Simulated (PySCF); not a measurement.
**QCISD(T)/STO-3G run of CHO+ (SMILES C#[O+])**

What is the energy change on altering one bond length of CHO+ at QCISD(T)/STO-3G? 

The results are computed with PySCF 2.14.0.

14 further runs of the same task are left out: 6 that didn't finish, 8 set aside as unsound or not needed.

## (1) Starting point

The species is CHO+ (3 atoms), meant as a singlet with charge +1. As SMILES, `C#[O+]`. The coordinates come from a GFN2-xTB relaxation.

Bond lengths: C1–O2 1.091 Å, C1–H3 1.098 Å. Angles: O2–C1–H3 179.9°.

## (2) A single-point energy at QCISD(T)/STO-3G

Input file job.py:

```python
# C#[O+]
from pyscf import gto, scf, cc

mol = gto.M(
    atom=[
    ('C', (0.000660, 0.002380, 0.000800)),
    ('O', (0.164200, 1.060720, 0.207090)),
    ('H', (-0.164860, -1.063100, -0.207890)),
],
    charge=1,
    verbose=3,
    max_memory=1860,
    basis='sto-3g',
    spin=0,
)

calc0 = scf.RHF(mol)
calc0.conv_tol = 1e-10
calc0.kernel()
if not calc0.converged:
    calc0 = calc0.newton().run(calc0.mo_coeff, calc0.mo_occ)

mycc = cc.QCISD(calc0, frozen=2)
mycc.kernel()
e_t = mycc.qcisd_t()
e_tot = mycc.e_tot + e_t
print('E(%s) = %.9f' % ('QCISD(T)', e_tot))
```

The run is started by

```bash
$ OMP_NUM_THREADS=1 python job.py
```

Standard output:

```text
converged SCF energy = -111.497123342001
E(QCISD) = -111.6521867755977  E_corr = -0.155063433596521
QCISD(T) correction = -0.00233129974943978
E(QCISD(T)) = -111.654518075
```

Wall time 0.67 s (1 thread of Arm Neoverse V2, shared host); peak memory 0.1 GiB.

## (3) The distorted shape

Input file mol.xyz:

```xyz
3

C     -0.032047    -0.209281    -0.040457
O      0.164200     1.060720     0.207090
H     -0.197567    -1.274761    -0.249147
```

Input file input.py:

```python
from pyscf import gto, scf, cc

mol = gto.Mole()
mol.atom = 'mol.xyz'
mol.verbose = 3
mol.spin = 0
mol.charge = 1
mol.max_memory = 1860
mol.basis = 'sto-3g'
mol.build()

mf = scf.RHF(mol)
mf.conv_tol = 1e-10
mf.kernel()
if not mf.converged:
    mf = mf.newton().run(mf.mo_coeff, mf.mo_occ)

mycc = cc.QCISD(mf, frozen=2)
mycc.kernel()
e_t = mycc.qcisd_t()
etot = mycc.e_tot + e_t
print('E(%s) = %.9f' % ('QCISD(T)', etot))
```

The run is started by

```bash
$ OMP_NUM_THREADS=1 python input.py
```

Standard output:

```text
converged SCF energy = -111.442335438179
E(QCISD) = -111.6571686080988  E_corr = -0.2148331699193842
QCISD(T) correction = -0.00219693772220549
E(QCISD(T)) = -111.659365546
```

Wall time 0.77 s (1 thread of Arm Neoverse V2, shared host); peak memory 0.1 GiB.

## (4) Summary of results

At QCISD(T)/STO-3G, 2 core orbitals frozen:

| quantity | value |
| --- | --- |
| first shape: total energy | -111.65452 Eh |
| first shape: HOMO energy (Hartree–Fock orbitals) | -27.18 eV |
| first shape: LUMO energy (Hartree–Fock orbitals) | -3.64 eV |
| first shape: HOMO–LUMO gap (Hartree–Fock orbitals) | 23.53 eV |
| first shape: correlation energy (2 core orbitals frozen) | -157.4 mEh |
| first shape: (T) correction | -2.33 mEh |
| first shape: T1 diagnostic | 0.017 |
| distorted shape: total energy | -111.65937 Eh |
| distorted shape: HOMO energy (Hartree–Fock orbitals) | -23.51 eV |
| distorted shape: LUMO energy (Hartree–Fock orbitals) | -5.55 eV |
| distorted shape: HOMO–LUMO gap (Hartree–Fock orbitals) | 17.96 eV |
| distorted shape: correlation energy (2 core orbitals frozen) | -217.0 mEh |
| distorted shape: (T) correction | -2.20 mEh |
| distorted shape: T1 diagnostic | 0.041 |
| energy change with the C1–O2 bond stretched from 1.091 to 1.309 Å | -0.132 eV |

**Reading.** With the C1–O2 bond stretched from 1.091 to 1.309 Å the energy falls by 0.13 eV (12.7 kJ/mol). The first shape isn't relaxed at this level, so the change isn't measured from a minimum. The minimal basis adds a large error of its own. The triples (first shape) make up 1.5 % of the correlation energy. The T1 diagnostic (distorted shape) of 0.041 is above the customary mark for such species, so a single reference may not serve. The triples (distorted shape) make up 1.0 % of the correlation energy.
